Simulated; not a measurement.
Trial structure: [CH3O]+ (intended: SMILES C=[OH+]), torsions set: H3-C1-O2-H5 = -60 deg.

```xyz
5

C     -0.2967     0.2318    -0.1520
O      0.8272    -0.2491    -0.1520
H     -1.1421    -0.4712    -0.1176
H     -0.5240     1.3059    -0.1816
H      1.1355    -0.8175     0.6032
```
Charge +1, spin multiplicity 1.

Level of theory: PBE-D3(BJ)/def2-TZVP, restricted.

After 9 energy evaluations the energy has fallen by 22.2 kcal/mol and the intended bonds are there. The end point (Cs): minimum. The set torsions now read 0°.

Final geometry:
```xyz
5

C     -0.3176     0.2434    -0.0976
O      0.8855    -0.0389     0.1144
H     -1.1172    -0.5082    -0.0070
H     -0.5158     1.2871    -0.3782
H      1.0650    -0.9834     0.3684
```

Bonds are judged by distance (1.2 times the sum of covalent radii, 1.32 for bridging hydrogen, 1.5 where pieces are held stiffly; atoms across a flat four-ring of two O, N, S or halogen bridges, and doubly bridged s-block atoms, are not joined).
